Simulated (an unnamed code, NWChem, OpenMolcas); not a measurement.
How basis sets differ on C2HF3 (trifluoroethylene)

The species is C2HF3 (6 atoms), meant as a singlet with charge 0. As SMILES, `FC=C(F)F`. The coordinates come from a PBE0-D4/def2-TZVP relaxation.

Quantity: the dipole moment, in D. The values are calculated.

```csv
level,kind,program,value (D),CPU time
B3LYP/SBKJC-VDZ (core potential),global hybrid,NWChem,1.75,-
B3LYP/LANL2DZ,global hybrid,NWChem,1.68,-
B3LYP/6-31G* (spherical functions),global hybrid,OpenMolcas,1.11,-
B3LYP/6-31G* (Cartesian functions),global hybrid,OpenMolcas,1.11,-
B3LYP/6-311G**,global hybrid,unnamed code,1.23,13 s
B3LYP/def2-SVPD,global hybrid,NWChem,1.29,-
```

The values span 1.11 to 1.75 D. Without the sets that lack polarisation functions the rows with a basis span only 1.11 to 1.29 D. CPU times are rough (shared hosts): they show what a rung costs within a factor of a few.

Hardware for the timed runs behind this: one thread of various Arm Neoverse and Intel Xeon processors. The machines were shared with other jobs. The unnamed code was a development build.
